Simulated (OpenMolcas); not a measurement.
# ROCCSD/ANO-RCC-VDZ (BSS, electric field 0.005 a.u., field axis z) run of AlHSCl (SMILES [SH][Al][Cl]), part 2 of 2

OpenMolcas 26.06. Earlier steps stand in the parts before.

## (3) The distorted shape

Input file test.inp:

```
* AlClHS CCSD

&GATEWAY
 BasisSet
 S.ANO-RCC-VDZ....
 S1 0.443222 0.928498 -0.779646 angstrom
 End of Basis
 BasisSet
 Al.ANO-RCC-VDZ....
 Al2 -0.358291 -0.598371 0.594960 angstrom
 End of Basis
 BasisSet
 Cl.ANO-RCC-VDZ....
 Cl3 0.135742 -2.526597 0.276317 angstrom
 End of Basis
 BasisSet
 H.ANO-RCC-VDZ....
 H4 -0.220396 2.017968 -0.179833 angstrom
 End of Basis
 RBSS

&SEWARD
 Expert

&FFPT
 Dipole
 Z -0.005

&SCF
 UHF
 Spin=2
 PrOrbitals=1 1

&RASSCF
 FileOrb=$Project.UnaOrb
 Spin=2
 Nactel=1 0 0
 Inactive=23
 Ras2=1
 OutOrbitals=Canonical
 OrbListing=NoCore

&MOTRA
 JobIph
 Frozen=15

&CCSDT
 CCSD
 Iterations=50
 Extrapolation=5 4
```

Run with:

```bash
$ export MOLCAS_MEM=1860
$ pymolcas test.inp > test.log
```

The log of the run:

```text
--- Start Module: gateway ---

                                              &GATEWAY

                       available to each process: 1.9 GB of memory, 1 thread

++    Symmetry information:
      ---------------------

                    Character Table for C1

                             E
                    a        1  x, y, xy, Rz, z, xz, Ry, yz, Rx, I
--

++    Basis set information:
      ----------------------

      Basis set label: S.ANO-RCC...4S3P.

      Electronic valence basis set:
      ------------------
      Associated Effective Charge  16.000000 au
      Associated Actual Charge     16.000000 au
      Nuclear Model: Point charge

      Shell  nPrim  nBasis  Cartesian Spherical Contaminant
         s      17       4        X
         p      12       3        X

      Basis set label: AL.ANO-RCC...4S3P.

      Electronic valence basis set:
      ------------------
      Associated Effective Charge  13.000000 au
      Associated Actual Charge     13.000000 au
      Nuclear Model: Point charge

      Shell  nPrim  nBasis  Cartesian Spherical Contaminant
         s      17       4        X
         p      12       3        X

      Basis set label: CL.ANO-RCC...4S3P.

      Electronic valence basis set:
      ------------------
      Associated Effective Charge  17.000000 au
      Associated Actual Charge     17.000000 au
      Nuclear Model: Point charge

      Shell  nPrim  nBasis  Cartesian Spherical Contaminant
         s      17       4        X
         p      12       3        X

      Basis set label: H.ANO-RCC...2S.

      Electronic valence basis set:
      ------------------
      Associated Effective Charge   1.000000 au
      Associated Actual Charge      1.000000 au
      Nuclear Model: Point charge

      Shell  nPrim  nBasis  Cartesian Spherical Contaminant
         s       8       2        X
--

++    Molecular structure info:
      -------------------------

                    ************************************************
                    **** Cartesian Coordinates / bohr, angstrom ****
                    ************************************************

     Center  Label                x              y              z                     x              y              z
        1      S1               0.837568       1.754607      -1.473317              0.443222       0.928498      -0.779646
        2      AL2             -0.677072      -1.130757       1.124311             -0.358291      -0.598371       0.594960
        3      CL3              0.256515      -4.774576       0.522163              0.135742      -2.526597       0.276317
        4      H4              -0.416488       3.813407      -0.339835             -0.220396       2.017968      -0.179833

                    ***************************************
                    *    InterNuclear Distances / bohr    *
                    ***************************************

               1 S1            2 AL2           3 CL3           4 H4
    1 S1       0.000000
    2 AL2      4.167390        0.000000
    3 CL3      6.851992        3.809407        0.000000
    4 H4       2.663850        5.162983        8.657334        0.000000

                    *******************************************
                    *    InterNuclear Distances / angstrom    *
                    *******************************************

               1 S1            2 AL2           3 CL3           4 H4
    1 S1       0.000000
    2 AL2      2.205288        0.000000
    3 CL3      3.625918        2.015852        0.000000
    4 H4       1.409649        2.732133        4.581264        0.000000
--

            Nuclear Potential Energy            158.11001694 au

--- Stop Module: gateway /rc=_RC_ALL_IS_WELL_ ---

--- Start Module: seward ---

                                              &SEWARD

                       available to each process: 1.9 GB of memory, 1 thread

 ###############################################################################
 ###    WARNING:  EXPERT option is ON!                                       ###
 ###############################################################################
               SEWARD will generate:
                  Multipole Moment integrals up to order  2
                  Kinetic Energy integrals
                  Nuclear Attraction integrals (point charge)
                  One-Electron Hamiltonian integrals
                  Velocity integrals
                  Relativistic BSS integrals
                  Orbital angular momentum around (  0.1797  -1.4487   0.0121 )
                  Velocity quadrupole around (  0.1797  -1.4487   0.0121 )
                  Atomic mean-field integrals
                  Two-Electron Repulsion integrals

                   Integrals are discarded if absolute value <: 1.00E-14
                   Integral cutoff threshold is set to       <: 1.00E-16

            Nuclear Potential Energy            158.11001694 au

      Basis set specifications :
      Symmetry species         a
      Basis functions           41

--- Stop Module: seward /rc=_RC_ALL_IS_WELL_ ---
--- Module seward spent 1 second ---

--- Start Module: ffpt ---

                                               &FFPT

                       available to each process: 1.9 GB of memory, 1 thread

      Header of the ONEINT file:
      --------------------------

[... 9 lines left out ...]
      Nuclear repulsion energy =  158.11001694
[... 28 lines left out ...]
      Nuclear repulsion energy =  158.11495827
[... 42 lines left out ...]
++ Convergence information
                               UHF SCF        iterations: Energy and convergence statistics
[... 19 lines left out ...]
       Convergence after  12 Iterations
[... 3 lines left out ...]
 *                                             SCF/KS-DFT Program, Final results                                             *
 *                                                       Final Results                                                       *
[... 139 lines left out ...]
      Title: Natural orbitals
[... 30 lines left out ...]
      Dipole Moment (debye):
[... 34 lines left out ...]
      Nuclear repulsion energy =  158.11495827
[... 59 lines left out ...]
      Title:UHF natural orbitals
[... 7 lines left out ...]
                                         RASSCF iterations: Energy and convergence statistics
[... 10 lines left out ...]
      Convergence after  8 iterations
[... 7 lines left out ...]
      Note: transformation to natural orbitals
[... 2 lines left out ...]
      printout of CI-coefficients larger than  0.05 for root  1
      energy=   -1102.492451
      conf/sym  1     Coeff  Weight
[... 2 lines left out ...]
      Natural orbitals and occupation numbers for root  1
[... 3 lines left out ...]
      *                                                    Final results                                                     *
[... 2 lines left out ...]
++    Final optimization conditions:
[... 3 lines left out ...]
      RASSCF energy for state  1                  -1102.49245083
[... 9 lines left out ...]
      Final state energy(ies):
[... 2 lines left out ...]
::    RASSCF root number  1 Total energy:  -1102.49245083
[... 30 lines left out ...]
      Von Neumann Entropy (Root   1) =  0.50000
[... 30 lines left out ...]
      Dipole Moment (debye):
[... 79 lines left out ...]
      Natural orbitals for root   1 are written to the RASORB.1 file
      Spin density orbitals for root   1 are written to the SPDORB.1 file
[... 9 lines left out ...]
      *** WARNING: Default frozen orbitals is overwritten by user input.
[... 16 lines left out ...]
      Nuclear repulsion energy =  158.11495827
[... 1 line left out ...]
      Orbital specifications:
      -----------------------

      Symmetry species:              1
      Number of basis functions:    41
      Frozen orbitals:              15
      Deleted orbitals:              0
      Number of orbitals used:      26

       SYMMETRY  BASIS FUNCTIONS       ORBITALS      INTEGRALS   CPU(SEC)  I/O(SEC)
        1 1 1 1   41  41  41  41    26  26  26  26       61776       0.00      0.00

       TOTAL CPU TIME(SEC)    0.02TOTAL I/O TIME(SEC)    0.02

--- Stop Module: motra /rc=_RC_ALL_IS_WELL_ ---

--- Start Module: ccsdt ---

                                               &CCSDT

                       available to each process: 1.9 GB of memory, 1 thread

      Standard Fortran IO handling used
      Integrals for CCSD will be produced
      ROHF open shell reference function

      Actual numbers of frozen and deleted orbitals :
      -----------------------------------------------

      Symmetry species                           1
      Frozen orbitals                           15
      Deleted orbitals                           0

      Wave function specifications from previous RASSCF:
      --------------------------------------------------

      Number of closed shell electrons          46
      Number of electrons in active shells       1
      Max number of holes in RAS1 space          0
      Max number of electrons in RAS3 space      0
      Number of inactive orbitals               23
      Number of active orbitals                  1
      Number of secondary orbitals              17
      Spin quantum number                      0.5
      State symmetry                             1
      Number of configuration state fnc.         1
      Number of root(s) available                1
      CI root used                               1
      This is a high spin open shell RHF reference function

      Orbital specifications from previous RASSCF:
      --------------------------------------------

      Symmetry species                           1
      Frozen orbitals                            0
      Inactive orbitals                         23
      Active orbitals                            1
      Secondary orbitals                        17
      Deleted orbitals                           0
      Number of basis functions                 41

      SCF energy:  -1102.49245083
      -----------

      Required WRK size-sum :               133172

      Wave function specifications:
      -----------------------------

      Spin mutiplicity                           2
      State symmetry                             1

      Orbital specifications:
      -----------------------

      Symmetry species                           1
      Total no. of orbitals                     26
      No. of occupied orbitals with alpha spin   9
      No. of occupied orbitals with beta spin    8
      No. of virtual orbitals with alpha spin   17
      No. of virtual orbitals with beta spin    18

      Methods and options:
      --------------------

      Max no. of iterations                  50
      Type of denominators                  diagonal Fock matrix elements
      energy convergence criterium                0.00000010000000

 DIIS EXTRAPOLATION USED     : YES
 FIRST ITERATION OF EXT.     :  5
 EXTRAPOLATION CYCLE         :  4

 SPIN ADAPTATION             : NONE
 RST. INF. WILL BE SAVED IN  : RSTART
 PREFERENCE MATRIX MULT.     : NORMAL
 DENOMINATOR SHIFT FOR OCC.  :      0.00000
 DENOMINATOR SHIFT FOR VIRT. :      0.00000
 LEVEL OF OUTPUT PRINTING    : MINIMAL
 INPUT/OUTPUT HANDLING       : Standard SQ
 MATRIX OPERATIONS           : ESSL

  nProcs, myRank                    1                    0
  Basic Work space requirements    :               196052
  Max Size            232498275
  Final Work space requirements    :               221740
  Allocation of work space   : Done

      Iteration       Total enegy      Corr. energy      Difference
          1        -1102.60337650      -0.11092567      -0.11092567
          2        -1102.61474690      -0.12229607      -0.01137040
          3        -1102.61980137      -0.12735054      -0.00505448
[... 9 lines of this table left out ...]
         13        -1102.62272085      -0.13027002      -0.00000008
      Convergence after                    14  Iterations

      Total energy (diff) :   -1102.62272085      -0.00000008
      Correlation energy  :        -0.1302700221838
      Reference energy    :     -1102.4924508314527
      E1aa   contribution :      -0.00053773
      E1bb   contribution :      -0.00024271
      E2aaaa contribution :      -0.01249843
      E2bbbb contribution :      -0.01205554
      E2abab contribution :      -0.10493562

 Five largest amplitudes of :T1aa
  SYMA   SYMB   SYMI   SYMJ     A      B      I      J     VALUE
    1      0      1      0      1      0      8      0    -0.0508467014
    1      0      1      0      1      0      5      0     0.0470078979
    1      0      1      0      2      0      9      0    -0.0190099805
    1      0      1      0      3      0      9      0    -0.0153444997
    1      0      1      0      3      0      7      0     0.0128160955
 Euclidian norm is :     0.0817786451

 Five largest amplitudes of :T1bb
  SYMA   SYMB   SYMI   SYMJ     A      B      I      J     VALUE
    1      0      1      0      1      0      7      0     0.0438072216
    1      0      1      0      1      0      4      0     0.0259404371
    1      0      1      0      1      0      3      0     0.0249687658
    1      0      1      0      2      0      8      0    -0.0214711041
    1      0      1      0      2      0      5      0     0.0202764003
 Euclidian norm is :     0.0756410977

 Five largest amplitudes of :T2aaaa
  SYMA   SYMB   SYMI   SYMJ     A      B      I      J     VALUE
    1      1      1      1      4      1      9      8     0.0201696292
    1      1      1      1      3      1      9      5    -0.0161177905
    1      1      1      1      8      7      8      7    -0.0147589512
    1      1      1      1      4      1      8      7     0.0131710907
    1      1      1      1      5      1      9      8    -0.0118739612
 Euclidian norm is :     0.0858743184

 Five largest amplitudes of :T2bbbb
  SYMA   SYMB   SYMI   SYMJ     A      B      I      J     VALUE
    1      1      1      1      2      1      8      7     0.0181636339
    1      1      1      1      9      8      8      7    -0.0147170227
    1      1      1      1      5      2      8      7     0.0142831334
    1      1      1      1      9      2      8      7     0.0111088170
    1      1      1      1     11     10      5      4     0.0104825768
 Euclidian norm is :     0.0821530695

 Five largest amplitudes of :T2abab
  SYMA   SYMB   SYMI   SYMJ     A      B      I      J     VALUE
    1      1      1      1      7      8      8      8    -0.0362924684
    1      1      1      1      1      2      9      3    -0.0345488472
    1      1      1      1     10     11      5      5    -0.0302847055
    1      1      1      1      1      2      9      7    -0.0295936895
    1      1      1      1      4      5      7      7    -0.0292312196
 Euclidian norm is :     0.2758212579

      Happy Landing!

--- Stop Module: ccsdt /rc=_RC_ALL_IS_WELL_ ---

.##################.
.# Happy landing! #.
.##################.

    Timing: Wall=4.11 User=3.25 System=0.83
```

Wall time 4.5 s (1 thread of Arm Neoverse V1, shared host); peak memory 0.41 GiB.

## (4) What came out

What follows sums up all 2 parts.

At ROCCSD/ANO-RCC-VDZ (BSS, electric field 0.005 a.u., field axis z), 15 core orbitals frozen:

```
                              quantity           value
             first shape: total energy  -1102.63129 Eh
         distorted shape: total energy  -1102.62272 Eh
energy change with the atoms displaced        0.233 eV
```

With the atoms displaced the energy rises by 0.23 eV (22.5 kJ/mol). The first shape isn't relaxed at this level, so the change isn't measured from a minimum.
